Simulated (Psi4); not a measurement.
# CH4O2 (methanediol): M06-2X/aug-cc-pVDZ, part 2 of 2

Psi4 1.11.

### Step 3. The doublet cation, same level

The input, calc.inp:

```
memory 2200 mb

molecule system {
  1 2
  O     -1.036860     0.556710     0.316610
  C     -0.087300    -0.397120    -0.055620
  O      1.190480     0.142040    -0.218750
  H     -1.091740     1.210200    -0.387450
  H     -0.328420    -0.862350    -1.017040
  H     -0.114970    -1.154590     0.734550
  H      1.468830     0.505120     0.627690
  units angstrom
  symmetry c1
  no_reorient
  no_com
}

set basis aug-cc-pVDZ
set reference uks
set puream true
set e_convergence 1e-09
set d_convergence 1e-08
set scf_type pk
set dft_radial_points 99
set dft_spherical_points 590
set maxiter 100

energy("m06-2x")
print_variables()
```

Command:

```bash
$ psi4 -n 1 calc.inp calc.out
```

calc.out:

```text
Psi4 1.11 release

   => Loading Basis Set <=

    Name: AUG-CC-PVDZ
    Role: ORBITAL
    Keyword: BASIS

         ---------------------------------------------------------
                                   SCF
                              UKS Reference
                        1 Threads,   2098 MiB Core
         ---------------------------------------------------------

  ==> Geometry <==

    Molecular point group: c1
    Full point group: C1

    Geometry (in Angstrom), charge = 1, multiplicity = 2:

       Center              X                  Y                   Z               Mass
    ------------   -----------------  -----------------  -----------------  -----------------
         O           -1.036860000000     0.556710000000     0.316610000000    15.994914619570
         C           -0.087300000000    -0.397120000000    -0.055620000000    12.000000000000
         O            1.190480000000     0.142040000000    -0.218750000000    15.994914619570
         H           -1.091740000000     1.210200000000    -0.387450000000     1.007825032230
         H           -0.328420000000    -0.862350000000    -1.017040000000     1.007825032230
         H           -0.114970000000    -1.154590000000     0.734550000000     1.007825032230
         H            1.468830000000     0.505120000000     0.627690000000     1.007825032230

  Running in c1 symmetry.

  Rotational constants: A =      1.31677  B =      0.34383  C =      0.30020 [cm^-1]
  Rotational constants: A =  39475.70739  B =  10307.79789  C =   8999.87056 [MHz]
  Nuclear repulsion =   81.844903172971939

  Charge       = 1
  Multiplicity = 2
  Electrons    = 25
  Nalpha       = 13
  Nbeta        = 12

  ==> Algorithm <==

  SCF Algorithm Type is PK.
  DIIS enabled.
  MOM disabled.
  Fractional occupation disabled.
  Guess Type is SAD.
  Energy threshold   = 1.00e-09
  Density threshold  = 1.00e-08
  Integral threshold = 1.00e-12

  ==> Primary Basis <==

  Basis Set: AUG-CC-PVDZ
    Blend: AUG-CC-PVDZ
    Number of shells: 47
    Number of basis functions: 105
    Number of Cartesian functions: 111
    Spherical Harmonics?: true
    Max angular momentum: 2

  ==> DFT Potential <==

   => LibXC <=

    Version 7.1.2

   => Composite Functional: M06-2X <=

    Deriv               =              1
    GGA                 =           TRUE
    Meta                =           TRUE

    Exchange Hybrid     =           TRUE
    MP2 Hybrid          =          FALSE

   => Exchange Functionals <=

    1.0000   XC_HYB_MGGA_X_M06_2X

   => Exact (HF) Exchange <=

    0.5400               HF

   => Correlation Functionals <=

    1.0000   XC_MGGA_C_M06_2X

   => LibXC Density Thresholds  <==

    XC_MGGA_C_M06_2X:  1.00E-12
    XC_HYB_MGGA_X_M06_2X:  1.00E-15

   => Molecular Quadrature <=

    Radial Scheme          =       TREUTLER
    Pruning Scheme         =           NONE
    Nuclear Scheme         =       TREUTLER

    Blocking Scheme        =         OCTREE
    BS radius alpha        =              1
    Pruning alpha          =              1
    Radial Points          =             99
    Spherical Points       =            590
    Total Points           =         393245
    Total Blocks           =           2806
    Max Points             =            256
    Max Functions          =            105
    Weights Tolerance      =       1.00E-15

  ==> Integral Setup <==

  Using in-core PK algorithm.
   Calculation information:
      Number of atoms:                   7
      Number of AO shells:              47
      Number of primitives:            103
      Number of atomic orbitals:       111
      Number of basis functions:       105

      Integral cutoff                 1.00e-12
      Number of threads:                 1

  Performing in-core PK
  Using 30974790 doubles for integral storage.
  We computed 636740 shell quartets total.
  Whereas there are 636756 unique shell quartets.

  ==> DiskJK: Disk-Based J/K Matrices <==

    J tasked:                  Yes
    K tasked:                  Yes
    wK tasked:                  No
    Memory [MiB]:              927
    Schwarz Cutoff:          1E-12

  Cached 20.0% of DFT collocation blocks in 0.579 [GiB].

  Minimum eigenvalue in the overlap matrix is 5.2346487690E-04.
  Reciprocal condition number of the overlap matrix is 5.1942198574E-05.
    Using symmetric orthogonalization.

  ==> Pre-Iterations <==

  SCF Guess: Superposition of Atomic Densities via on-the-fly atomic UHF (no occupation information).

   -------------------------
    Irrep   Nso     Nmo
   -------------------------
     A        105     105
   -------------------------
    Total     105     105
   -------------------------

  ==> Iterations <==

                        Total Energy        Delta E     RMS |[F,P]|

   @UKS iter SAD:  -190.35578454886979   -1.90356e+02   0.00000e+00
   @UKS iter   1:  -190.40174439022104   -4.59598e-02   4.07911e-03 ADIIS/DIIS
   @UKS iter   2:  -190.40493511172244   -3.19072e-03   4.50759e-03 ADIIS/DIIS
   @UKS iter   3:  -190.48318886284991   -7.82538e-02   4.38808e-04 ADIIS/DIIS
   @UKS iter   4:  -190.48579028915174   -2.60143e-03   3.11404e-04 ADIIS/DIIS
   @UKS iter   5:  -190.48732260877512   -1.53232e-03   1.78293e-04 ADIIS/DIIS
   @UKS iter   6:  -190.48861866257963   -1.29605e-03   1.32496e-04 ADIIS/DIIS
   @UKS iter   7:  -190.49021873970798   -1.60008e-03   5.75820e-05 DIIS
   @UKS iter   8:  -190.49058373957965   -3.65000e-04   2.42176e-05 DIIS
   @UKS iter   9:  -190.49064733357767   -6.35940e-05   7.45857e-06 DIIS
   @UKS iter  10:  -190.49064863620657   -1.30263e-06   8.75151e-06 DIIS
   @UKS iter  11:  -190.49064914735541   -5.11149e-07   1.19215e-06 DIIS
   @UKS iter  12:  -190.49064919102128   -4.36659e-08   3.00945e-07 DIIS
   @UKS iter  13:  -190.49064919283651   -1.81524e-09   1.60812e-07 DIIS
   @UKS iter  14:  -190.49064919315151   -3.14998e-10   5.30044e-08 DIIS
   @UKS iter  15:  -190.49064919318005   -2.85354e-11   5.07790e-09 DIIS
  Energy and wave function converged.

  ==> Post-Iterations <==

   Electrons on quadrature grid:
      Nalpha   =   12.9999998193 ; deviation = -1.807e-07
      Nbeta    =   11.9999997945 ; deviation = -2.055e-07
      Ntotal   =   24.9999996138 ; deviation = -3.862e-07

   @Spin Contamination Metric:   9.791460187E-03
   @S^2 Expected:                7.500000000E-01
   @S^2 Observed:                7.597914602E-01
   @S   Expected:                5.000000000E-01
   @S   Observed:                5.000000000E-01

    Orbital Energies [Eh]
    ---------------------

    Alpha Occupied:

       1A    -20.012468     2A    -20.012459     3A    -10.941691
       4A     -1.537629     5A     -1.470025     6A     -1.082573
       7A     -0.963787     8A     -0.877406     9A     -0.858717
      10A     -0.830954    11A     -0.739277    12A     -0.736758
      13A     -0.697545

    Alpha Virtual:

      14A     -0.188442    15A     -0.162917    16A     -0.137506
      17A     -0.122081    18A     -0.087981    19A     -0.086755
      20A     -0.053968    21A     -0.053928    22A     -0.046075
      23A     -0.033931    24A     -0.019370    25A     -0.014328
      26A     -0.011448    27A      0.007332    28A      0.018461
      29A      0.034315    30A      0.039440    31A      0.058814
      32A      0.071190    33A      0.074076    34A      0.104131
      35A      0.118048    36A      0.126216    37A      0.164428
      38A      0.186604    39A      0.188399    40A      0.219958
      41A      0.260889    42A      0.269332    43A      0.288589
      44A      0.308185    45A      0.316696    46A      0.334391
      47A      0.339007    48A      0.363657    49A      0.395162
      50A      0.401154    51A      0.405872    52A      0.422465
      53A      0.494857    54A      0.564677    55A      0.583355
      56A      0.597883    57A      0.644730    58A      0.672165
      59A      0.753364    60A      0.760145    61A      0.798067
      62A      0.826555    63A      0.869507    64A      0.872643
      65A      0.957002    66A      1.072737    67A      1.095306
      68A      1.151325    69A      1.165626    70A      1.231637
      71A      1.248388    72A      1.276914    73A      1.323410
      74A      1.327811    75A      1.427910    76A      1.461418
      77A      1.546749    78A      1.590438    79A      1.641314
      80A      1.675966    81A      1.683097    82A      1.757325
      83A      1.769438    84A      1.841409    85A      1.928850
      86A      1.985325    87A      2.065989    88A      2.077596
      89A      2.205885    90A      2.277379    91A      2.320040
      92A      2.404003    93A      2.411100    94A      2.570935
      95A      2.616388    96A      3.078899    97A      3.083904
      98A      3.113365    99A      3.117322   100A      3.134660
     101A      3.152309   102A      3.231373   103A      3.273168
     104A      3.593942   105A      3.606931

    Beta Occupied:

       1A    -20.002911     2A    -20.002904     3A    -10.941778
       4A     -1.509216     5A     -1.435796     6A     -1.065202
       7A     -0.946705     8A     -0.836365     9A     -0.831980
      10A     -0.811729    11A     -0.693379    12A     -0.652800

    Beta Virtual:

      13A     -0.471741    14A     -0.183019    15A     -0.159031
      16A     -0.136104    17A     -0.121347    18A     -0.086281
      19A     -0.084651    20A     -0.050962    21A     -0.049690
      22A     -0.045146    23A     -0.031087    24A     -0.018104
      25A     -0.012191    26A     -0.009988    27A      0.014895
      28A      0.021853    29A      0.036641    30A      0.041605
      31A      0.060107    32A      0.071296    33A      0.078605
      34A      0.108167    35A      0.120417    36A      0.128105
      37A      0.166130    38A      0.187636    39A      0.190622
      40A      0.220204    41A      0.264309    42A      0.268134
      43A      0.283227    44A      0.310578    45A      0.317031
      46A      0.332557    47A      0.339319    48A      0.362855
      49A      0.397995    50A      0.401129    51A      0.409437
      52A      0.421084    53A      0.492526    54A      0.565427
      55A      0.588544    56A      0.601742    57A      0.648187
      58A      0.674944    59A      0.758175    60A      0.765423
      61A      0.809900    62A      0.839390    63A      0.876022
      64A      0.876607    65A      0.962716    66A      1.077005
      67A      1.102597    68A      1.170153    69A      1.178754
      70A      1.235047    71A      1.265817    72A      1.285083
      73A      1.325923    74A      1.326454    75A      1.429064
      76A      1.462075    77A      1.548435    78A      1.591021
      79A      1.649084    80A      1.675563    81A      1.681287
      82A      1.755839    83A      1.769451    84A      1.841420
      85A      1.934412    86A      1.988978    87A      2.067905
      88A      2.077983    89A      2.205326    90A      2.276445
      91A      2.323070    92A      2.408432    93A      2.411074
      94A      2.574912    95A      2.623871    96A      3.095582
      97A      3.106190    98A      3.128306    99A      3.134587
     100A      3.156552   101A      3.168513   102A      3.241950
     103A      3.291049   104A      3.609839   105A      3.623208

    Final Occupation by Irrep:
              A
    DOCC [    12 ]
    SOCC [     1 ]
    NA   [    13 ]
    NB   [    12 ]

  @UKS Final Energy:  -190.49064919318005

   => Energetics <=

    Nuclear Repulsion Energy =             81.8449031729719394
    One-Electron Energy =                -414.7584164148249783
    Two-Electron Energy =                 153.8122725223062446
    DFT Exchange-Correlation Energy =     -11.3894084736332637
    Empirical Dispersion Energy =           0.0000000000000000
    VV10 Nonlocal Energy =                  0.0000000000000000
    Total Energy =                       -190.4906491931800474

  UHF NO Occupations:
  HONO-2 :   11  A 1.9995720
  HONO-1 :   12  A 1.9960630
  HONO-0 :   13  A 1.0000000
  LUNO+0 :   14  A 0.0039370
  LUNO+1 :   15  A 0.0004280
  LUNO+2 :   16  A 0.0001252
  LUNO+3 :   17  A 0.0000965

Computation Completed

Properties will be evaluated at   0.000000,   0.000000,   0.000000 [a0]

Properties computed using the SCF density matrix

 Multipole Moments:

 ------------------------------------------------------------------------------------
     Multipole            Electronic (a.u.)      Nuclear  (a.u.)        Total (a.u.)
 ------------------------------------------------------------------------------------

 L = 1.  Multiply by 2.5417464519 to convert [e a0] to [Debye]
 Dipole X            :         -1.1610586            1.2072704            0.0462118
 Dipole Y            :         -5.2807572            5.4909016            0.2101444
 Dipole Z            :         -0.7395214            0.7689485            0.0294271
 Magnitude           :                                                    0.2171685

 ------------------------------------------------------------------------------------

	total time  =         55 seconds =       0.92 minutes

  Variable Map:
  ----------------------------------------------------------------------------
  "CURRENT ENERGY"              =>    -190.490649193180
  "CURRENT REFERENCE ENERGY"    =>    -190.490649193180
  "DD SOLVATION ENERGY"         =>       0.000000000000
  "DFT FUNCTIONAL TOTAL ENERGY" =>    -190.490649193180
  "DFT TOTAL ENERGY"            =>    -190.490649193180
  "DFT VV10 ENERGY"             =>       0.000000000000
  "DFT XC ENERGY"               =>     -11.389408473633
  "GRID ELECTRONS ALPHA"        =>      12.999999819301
  "GRID ELECTRONS BETA"         =>      11.999999794484
  "GRID ELECTRONS TOTAL"        =>      24.999999613785
  "NUCLEAR REPULSION ENERGY"    =>      81.844903172972
  "ONE-ELECTRON ENERGY"         =>    -414.758416414825
  "PCM POLARIZATION ENERGY"     =>       0.000000000000
  "PE ENERGY"                   =>       0.000000000000
  "SCF ITERATION ENERGY"        =>    -190.490649193180
  "SCF ITERATIONS"              =>      15.000000000000
  "SCF TOTAL ENERGY"            =>    -190.490649193180
  "TWO-ELECTRON ENERGY"         =>     153.812272522306
  "XC GRID RADIAL POINTS"       =>      99.000000000000
  "XC GRID SPHERICAL POINTS"    =>     590.000000000000
  "XC GRID TOTAL POINTS"        =>  393245.000000000000

  Array Variable Map:
  ----------------------------------------------------------------------------
  "CURRENT DIPOLE"              =>       0.046211797221 ... 0.029427075260 1 by 3
  "SCF DIPOLE"                  =>       0.046211797221 ... 0.029427075260 1 by 3
  "SCF TOTAL ENERGIES"          =>    -190.355784548870 ... -190.490649193180 1 by 16

    Psi4 run time: 0:00:55.29
```

Wall time 56 s (1 thread of Intel Xeon 6975P-C (Granite Rapids), shared host); peak memory 1.1 GiB.

### Step 4. What came out

This closing draws on all 2 parts.

Level: M06-2X/aug-cc-pVDZ.

```
                                          quantity          value
                       singlet CH4O2: total energy  -190.90710 Eh
                      singlet CH4O2: dipole moment         0.10 D
                        singlet CH4O2: HOMO energy       -9.99 eV
                        singlet CH4O2: LUMO energy       -0.12 eV
                      singlet CH4O2: HOMO–LUMO gap        9.88 eV
                      doublet cation: total energy  -190.49065 Eh
doublet cation: HOMO energy (highest over α and β)      -17.76 eV
 doublet cation: LUMO energy (lowest over α and β)      -12.84 eV
                              doublet cation: ⟨S²⟩          0.760
vertical ionisation energy (to the doublet cation)      11.332 eV
```

The vertical ionisation energy comes to 11.33 eV (261 kcal/mol). −ε(HOMO) before ionisation, 9.99 eV, is 1.34 eV below this ionisation energy.
